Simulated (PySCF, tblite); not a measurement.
bromotrifluoromethane and ammonia

A gas-phase complex of bromotrifluoromethane and ammonia; neutral, singlet. The structure comes from a short search (6 tight-binding starts) and was optimised by PBE0-D3(BJ)/def2-SVPD; another way of binding may lie lower.

This structure isn't a minimum: the optimisation stopped short of the minimum along a soft mode, which is imaginary here (22i cm⁻¹ by PBE0-D3(BJ)/def2-SVPD), and forces of up to 0.009 eV/Å are left. All values below rest on it.

Parts: 1 = bromotrifluoromethane (FC(F)(F)Br), atoms 1–5; 2 = ammonia (N), atoms 6–9.

```csv
atom,part,x (Å),y (Å),z (Å)
F1,1,-0.609,-0.083,1.558
C2,1,-0.244,-0.108,0.282
F3,1,-0.580,1.053,-0.267
F4,1,-0.929,-1.068,-0.326
Br5,1,1.653,-0.419,0.122
N6,2,4.503,-0.908,-0.084
H7,2,4.771,-1.303,-0.980
H8,2,4.793,-1.560,0.639
H9,2,5.034,-0.051,0.045
```

| contact | kind (by geometry) | distance (Å) | angle (°) |
| --- | --- | --- | --- |
| C2–Br5···N6 | halogen bond | 2.899 | 179 |

Interaction energies are complex less parts, with the parts frozen as they stand in it; counterpoise-corrected, in kcal/mol (PySCF).

Task: How strongly do the parts interact, level by level?

Result: 
```
                 level  interaction  superposition error removed
wB97M-D3(BJ)/def2-SVPD        -3.97                        -0.97
 PBE0-D3(BJ)/def2-SVPD        -4.76                        -0.96
```

Task: What holds them together? Decompose the wB97M-D3(BJ)/def2-SVPD energy: frozen parts, their antisymmetrised product, then relaxation.

Result: electrostatic -8.7, Pauli repulsion +8.9, orbital relaxation -4.2, dispersion correction -0.9 kcal/mol, which sum to the value before the counterpoise correction; the Pauli term holds the exchange-correlation of the frozen density too. Of the attraction, 63 % is electrostatic, 30 % is orbital relaxation, 7 % is dispersion correction.

The orbital term holds the superposition error of 1.0 kcal/mol.

The parts were also relaxed and run alone, at the levels used for the complex: shieldings by PBE0/pcSseg-2; core levels by delta-SCF with SCAN, pcX-2 on the ionised atom and pcseg-1 elsewhere, spin-free X2C.

Values alone: C2–Br5 bond (Å): 1.928; shielding of Br5 (ppm): 1732.0; shielding of N6 (ppm): 262.5; shielding of C2 (ppm): 37.2; F1 1s core level (eV): 694.91; C2 1s core level (eV): 299.80; N6 1s core level (eV): 405.54.

Task: What does binding change?

Result: 
| property | alone | in the complex | change |
| --- | --- | --- | --- |
| C2–Br5 bond (Å) | 1.928 | 1.929 | 0.000 |
| shielding of Br5 (ppm) | 1732.0 | 1731.9 | -0.1 |
| shielding of N6 (ppm) | 262.5 | 251.4 | -11.1 |
| shielding of C2 (ppm) | 37.2 | 37.7 | +0.5 |
| F1 1s core level (eV) | 694.91 | 694.06 | -0.84 |
| C2 1s core level (eV) | 299.80 | 298.40 | -1.40 |
| N6 1s core level (eV) | 405.54 | 405.85 | +0.31 |

The core-hole state of C2 is spin-contaminated (⟨S²⟩ 0.80 against 0.75 for a pure doublet), so that value and differences from it are less sure.

Shieldings and excitations lack spin-orbit coupling, which matters at and next to atoms heavier than Zn.

The 5 runs behind this took 17 min in all, one thread each of Intel Xeon Platinum 8488C on a shared host, launched as `OMP_NUM_THREADS=1 python cluster_run.py task.json out`.
